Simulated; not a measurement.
A run for the program: U-B3LYP/cc-pVTZ on CH3F (SMILES CF), a point of a bond scan (R = 1.111 Å).

Input:
```yaml
crystal:
  periodic: [false, false, false]
  atoms:
    - {symbol: C, position_ang: [-0.62647795, 0.09105665, 0.06073865]}
    - {symbol: F, position_ang: [0.46834629, -0.06807269, -0.04540737]}
    - {symbol: H, position_ang: [-0.90565264, -0.06687285, 1.10338236]}
    - {symbol: H, position_ang: [-0.86462950, 1.11200549, -0.24081309]}
    - {symbol: H, position_ang: [-1.14932132, -0.62077725, -0.57950621]}
basis:
  gaussian:
    orbitals: cc-pVTZ
hamiltonian:
  xc: {name: B3LYP}
magnetization: {spin_polarized: true, initial_magnetization: 0}
```

Output:

```
Functional definition: B3LYP
[...]
integrals: 0.02 GiB planned
490 factors; their error is unknown
mean field: 0.28 GiB planned
mean field evaluation 1: about -3798.5145 eV, gradient 2.9e1 eV
mean field evaluation 2: about -3797.5511 eV, gradient 3.4e1 eV
mean field evaluation 4: about -3801.7219 eV, gradient 1.2e0 eV
mean field evaluation 8: about -3801.7202 eV, gradient 1.8e-1 eV
mean field -3801.72023035 eV, -139.7106415670 hartree, gradient 2.0e-5 eV, S^2 0.000000; 0 other end points of the search recorded, 0 dependent functions left out
reference -3801.72041899 eV, -139.7106484993 hartree; 9, 9 occupied and 93, 93 virtual orbitals, 490 factors
Total energy: -3801.72041899 eV, -139.7106484993 hartree
```

The run converged.

Cost: around 3 core-seconds (rough).
